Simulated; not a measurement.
A run for the program: R-BHLYP/def2-TZVPPD on CH4S (SMILES CS) with ghost functions. Files ending in .json are basis or fitting sets from the Basis Set Exchange.

Input:
```yaml
crystal:
  periodic: [false, false, false]
  atoms:
    - {symbol: C, position_ang: [0.19760733, -0.67600537, 4.37613014]}
    - {symbol: S, position_ang: [-1.24684294, 0.38724302, 4.05561676]}
    - {symbol: H, position_ang: [0.73418834, -0.35278569, 5.26541510]}
    - {symbol: H, position_ang: [-0.19557142, -1.67667474, 4.54750115]}
    - {symbol: H, position_ang: [0.86167809, -0.69867504, 3.51495613]}
    - {symbol: H, position_ang: [-0.57177882, 1.53459695, 3.87950661]}
basis:
  gaussian:
    orbitals: def2-TZVPPD.json
    ghost_atoms:
      - {symbol: C, position_ang: [0.05611706, 0.10762318, 0.88784107]}
      - {symbol: O, position_ang: [-0.74108450, 0.26186650, 0.10879923]}
hamiltonian:
  xc: {name: BHLYP}
scf: {lower_state_search: off}
```

The head of its log:

```
WARN dft: RAYON_NUM_THREADS=1 ignored (pool sized by the plan → 1); use --threads N
Functional definition: BHLYP
these checks for a lower state are left out or cut short: stability, starts, cluster_reference, orbital_swaps, neighbouring_geometries, increment
integrals: 0.14 GiB planned
1173 factors; their error is unknown
mean field: 1.20 GiB planned
mean field evaluation 1: about -11935.3228 eV, gradient 3.1e1 eV
mean field evaluation 2: about -11935.7970 eV, gradient 2.7e1 eV
```

**Question.** What total energy does the run end on?

**Answer.** -438.6996 hartree.
